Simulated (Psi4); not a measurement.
**CH6N+ (methanamine, conjugate acid) at B3LYP/6-31G(d) (Cartesian functions)**

What is the energy change on altering one bond length of CH6N+ (methanamine, conjugate acid) at B3LYP/6-31G* (Cartesian functions)? 

The calculation is run with Psi4 1.11.

2 further runs of the same task are left out: 2 set aside as unsound or not needed.

**1. The molecule**

The species is CH6N+ (8 atoms), meant as a singlet with charge +1. As SMILES, `C[NH3+]`. Geometry: relaxed at PBE0-D4/def2-TZVP.

Bond lengths: C1–N2 1.497 Å, C1–H3 1.087 Å, C1–H4 1.088 Å, C1–H5 1.087 Å, N2–H6 1.023 Å, N2–H7 1.023 Å, N2–H8 1.023 Å. Some angles: C1–N2–H6 111.4°, C1–N2–H7 111.4°, C1–N2–H8 111.4°, N2–C1–H3 108.5°, N2–C1–H4 108.5°, N2–C1–H5 108.5°, H6–N2–H7 107.4°, H6–N2–H8 107.4°, H7–N2–H8 107.4°, H3–C1–H4 110.4°.

**2. Energy and forces at B3LYP/6-31G(d) (Cartesian functions)**

Contents of ch6n.json:

```json
{
 "schema_name": "qcschema_input",
 "schema_version": 1,
 "molecule": {
  "schema_name": "qcschema_molecule",
  "schema_version": 2,
  "symbols": ["C", "N", "H", "H", "H", "H", "H", "H"],
  "geometry": [-0.42537735, 0.55368975, -1.25364431, 0.4132831, -0.53781606, 1.21792849, -0.07747877, -0.83299128, -2.72989836, -2.43169958, 0.98152375, -1.12967828, 0.65308935, 2.26634854, -1.6091018, 0.12377706, 0.70165531, 2.67188377, 2.29582827, -0.97377587, 1.19487383, -0.55142208, -2.15863415, 1.63782563],
  "molecular_charge": 1,
  "molecular_multiplicity": 1,
  "fix_symmetry": "c1"
 },
 "driver": "gradient",
 "model": {
  "method": "b3lyp",
  "basis": "6-31G*"
 },
 "keywords": {
  "puream": false,
  "e_convergence": 1e-09,
  "d_convergence": 1e-08,
  "scf_type": "pk",
  "dft_radial_points": 99,
  "dft_spherical_points": 590
 }
}
```

Run with:

```sh
psi4 --qcschema ch6n.json -n 1 --memory 1600MB
```

stdout:

```text
[...]
  Running in c1 symmetry.
[...]
  Nuclear repulsion =   47.967518301689267
[...]
  Multiplicity = 1
[...]
  Nalpha       = 9
  Nbeta        = 9
[...]
    Number of basis functions: 42
[...]
   @RKS iter   1:   -96.09064481099902    3.61064e-02   1.23613e-02 ADIIS/DIIS
[...]
   @RKS iter   9:   -96.21459011277361   -8.10019e-13   1.75887e-09 DIIS
[...]
    Orbital Energies [Eh]
    ---------------------
    Doubly Occupied:
       1A    -14.689200     2A    -10.450444     3A     -1.232475
       4A     -0.940430     5A     -0.814443     6A     -0.814418
       7A     -0.713390     8A     -0.628879     9A     -0.628833
[...]
  @RKS Final Energy:   -96.21459011277361
   => Energetics <=
    Nuclear Repulsion Energy =             47.9675183016892674
    One-Electron Energy =                -218.2215033083228946
    Two-Electron Energy =                  85.6125660021637742
    DFT Exchange-Correlation Energy =     -11.5731711083037556
    Empirical Dispersion Energy =           0.0000000000000000
    VV10 Nonlocal Energy =                  0.0000000000000000
    Total Energy =                        -96.2145901127736067
[...]
 Multipole Moments:
 ------------------------------------------------------------------------------------
     Multipole            Electronic (a.u.)      Nuclear  (a.u.)        Total (a.u.)
 ------------------------------------------------------------------------------------
 L = 1.  Multiply by 2.5417464519 to convert [e a0] to [Debye]
 Dipole X            :          0.3239512           -0.0591378            0.2648134
 Dipole Y            :         -0.4213391            0.0767526           -0.3445865
 Dipole Z            :          0.9543258           -0.1740875            0.7802383
 Magnitude           :                                                    0.8931057
[...]
  -Total Gradient:
     Atom            X                  Y                   Z
    ------   -----------------  -----------------  -----------------
       1        0.002464660622    -0.003044737368     0.006993817022
       2       -0.000905858372     0.001086185770    -0.002457435800
       3       -0.000262357877     0.001134886998     0.001420388535
       4        0.001740129508    -0.000437253012     0.000036047542
       5       -0.000910387369    -0.001586561003     0.000459416613
       6        0.000411269745    -0.002484738354    -0.004051292652
       7       -0.004477832387     0.001313770496    -0.000697557822
       8        0.001940289596     0.004018466759    -0.001703421914
[...]
```

The result, in JSON:

```text
{
 "driver": "gradient",
 "model": {
  "method": "b3lyp",
  "basis": "6-31G*"
 },
 "success": true,
 "return_result": [0.002464660621780808, -0.003044737367782293, 0.006993817022393774, -0.0009058583717046452, 0.0010861857696552735, -0.002457435799580937, -0.0002623578772650986, 0.001134886997614215, 0.0014203885350443368, 0.0017401295081071466, -0.00043725301172069936, 3.604754225717578e-05, -0.0009103873694697312, -0.0015865610027190058, 0.00045941661329442635, 0.0004112697454420472, -0.002484738353838667, -0.0040512926518394, -0.004477832387322883, 0.0013137704958954347, -0.000697557821941727, 0.0019402895955458743, 0.004018466758784867, -0.0017034219141769877],
 "properties": {
  "calcinfo_nbasis": 42,
  "calcinfo_nmo": 42,
  "calcinfo_nalpha": 9,
  "calcinfo_nbeta": 9,
  "calcinfo_natom": 8,
  "nuclear_repulsion_energy": 47.96751830168927,
  "return_energy": -96.2145901127736,
  "return_gradient": [0.002464660621780808, -0.003044737367782293, 0.006993817022393774, -0.0009058583717046452, 0.0010861857696552735, -0.002457435799580937, -0.0002623578772650986, 0.001134886997614215, 0.0014203885350443368, 0.0017401295081071466, -0.00043725301172069936, 3.604754225717578e-05, -0.0009103873694697312, -0.0015865610027190058, 0.00045941661329442635, 0.0004112697454420472, -0.002484738353838667, -0.0040512926518394, -0.004477832387322883, 0.0013137704958954347, -0.000697557821941727, 0.0019402895955458743, 0.004018466758784867, -0.0017034219141769877],
  "scf_one_electron_energy": -218.2215033083229,
  "scf_two_electron_energy": 85.61256600216377,
  "scf_xc_energy": -11.573171108303756,
  "scf_dipole_moment": [0.2648133913029702, -0.3445864830031563, 0.7802382956112013],
  "scf_total_energy": -96.2145901127736,
  "scf_total_gradient": [0.002464660621780808, -0.003044737367782293, 0.006993817022393774, -0.0009058583717046452, 0.0010861857696552735, -0.002457435799580937, -0.0002623578772650986, 0.001134886997614215, 0.0014203885350443368, 0.0017401295081071466, -0.00043725301172069936, 3.604754225717578e-05, -0.0009103873694697312, -0.0015865610027190058, 0.00045941661329442635, 0.0004112697454420472, -0.002484738353838667, -0.0040512926518394, -0.004477832387322883, 0.0013137704958954347, -0.000697557821941727, 0.0019402895955458743, 0.004018466758784867, -0.0017034219141769877],
  "scf_iterations": 9
 }
}
```

It took 6.9 s on 1 thread of Intel Xeon 6975P-C (Granite Rapids), shared host; peak memory 0.78 GiB.

**3. The distorted shape at the same level**

Contents of ch6n_ase.py:

```python
import numpy as np
from ase.calculators.psi4 import Psi4
from ase import Atoms

a = Atoms(['C', 'N', 'H', 'H', 'H', 'H', 'H', 'H'], positions=[
    [-1.022015, 0.477550, -0.653641],
    [-0.578215, -0.100050, 0.654259],
    [-0.837915, -0.256250, -1.434841],
    [-2.083715, 0.703950, -0.588041],
    [-0.451315, 1.383850, -0.841741],
    [-0.731415, 0.555850, 1.423659],
    [1.214900, -0.515300, 0.632300],
    [-1.088715, -0.957750, 0.876459],
])
calc = Psi4(atoms=a, method='b3lyp', basis='6-31G*', memory='1600MB', num_threads=1, charge=1, multiplicity=1, label='ch6n')
calc.psi4.set_options({'puream': False, 'e_convergence': 1e-09, 'd_convergence': 1e-08, 'scf_type': 'pk', 'dft_radial_points': 99, 'dft_spherical_points': 590})
a.calc = calc

forces = a.get_forces()
print(f'energy: {a.get_potential_energy():.6f} eV')
print('forces / eV A^-1')
print(np.round(forces, 5))
```

Run with:

```sh
python ch6n_ase.py
```

ch6n.dat:

```text
[...]
  Running in c1 symmetry.
[...]
  Nuclear repulsion =   45.690514292435132
[...]
  Multiplicity = 1
[...]
  Nalpha       = 9
  Nbeta        = 9
[...]
    Number of basis functions: 42
[...]
   @RKS iter   1:   -95.87140678790732   -1.34493e-02   1.45641e-02 DIIS/ADIIS
[...]
   @RKS iter  11:   -96.08536482209145   -1.47793e-12   2.79959e-09 DIIS
[...]
    Orbital Energies [Eh]
    ---------------------
    Doubly Occupied:
       1A    -14.685279     2A    -10.440831     3A     -1.176549
       4A     -0.917192     5A     -0.786176     6A     -0.711044
       7A     -0.673259     8A     -0.616645     9A     -0.584398
[...]
  @RKS Final Energy:   -96.08536482209145
   => Energetics <=
    Nuclear Repulsion Energy =             45.6905142924351324
    One-Electron Energy =                -214.1449169912662285
    Two-Electron Energy =                  83.8057090444916639
    DFT Exchange-Correlation Energy =     -11.4366711677520154
    Empirical Dispersion Energy =           0.0000000000000000
    VV10 Nonlocal Energy =                  0.0000000000000000
    Total Energy =                        -96.0853648220914494
[...]
 Multipole Moments:
 ------------------------------------------------------------------------------------
     Multipole            Electronic (a.u.)      Nuclear  (a.u.)        Total (a.u.)
 ------------------------------------------------------------------------------------
 L = 1.  Multiply by 2.5417464519 to convert [e a0] to [Debye]
 Dipole X            :          0.1518584            0.5470646            0.6989229
 Dipole Y            :         -0.3704352           -0.0636320           -0.4340673
 Dipole Z            :          0.9258482           -0.1815111            0.7443371
 Magnitude           :                                                    1.1094798
[...]
  -Total Gradient:
     Atom            X                  Y                   Z
    ------   -----------------  -----------------  -----------------
       1       -0.015276367762     0.004839311291    -0.003247608508
       2       -0.051446358491     0.008167689268     0.010954331152
       3        0.001141029741     0.000580219852     0.002084513341
       4        0.006045479808    -0.000661298665    -0.002143216785
       5        0.000484505572    -0.002167013369     0.001112481800
       6       -0.010315963187    -0.001283702284    -0.003885564889
       7        0.077645256565    -0.016837555981    -0.004111821090
       8       -0.008277327934     0.007362391314    -0.000763393571
[...]
```

On the terminal:

```text
energy: -2614.615953 eV
forces / eV A^-1
[[ 0.78554 -0.24885  0.167  ]
 [ 2.64548 -0.42    -0.56329]
 [-0.05867 -0.02984 -0.10719]
 [-0.31087  0.03401  0.11021]
 [-0.02491  0.11143 -0.05721]
 [ 0.53047  0.06601  0.1998 ]
 [-3.99268  0.86582  0.21144]
 [ 0.42564 -0.37859  0.03926]]
```

It took 7.5 s on 1 thread of Intel Xeon 6975P-C (Granite Rapids), shared host; peak memory 0.79 GiB.

**4. What came out**

At B3LYP/6-31G* (Cartesian functions):

| quantity | value |
| --- | --- |
| first shape: total energy | -96.21459 Eh |
| first shape: HOMO energy | -17.11 eV |
| first shape: LUMO energy | -5.07 eV |
| first shape: HOMO–LUMO gap | 12.04 eV |
| first shape: largest force on an atom | 0.412 eV/Å |
| distorted shape: total energy | -96.08536 Eh |
| distorted shape: HOMO energy | -15.90 eV |
| distorted shape: LUMO energy | -10.26 eV |
| distorted shape: HOMO–LUMO gap | 5.64 eV |
| distorted shape: largest force on an atom | 4.091 eV/Å |
| energy change with the N2–H7 bond stretched from 1.023 to 1.841 Å | 3.516 eV |

**Reading.** With the N2–H7 bond stretched from 1.023 to 1.841 Å the energy rises by 3.52 eV (339 kJ/mol). The first shape isn't relaxed at this level, so the change isn't measured from a minimum. The largest force (first shape) is 0.41 eV/Å: the shape isn't a stationary point for this species at this level.
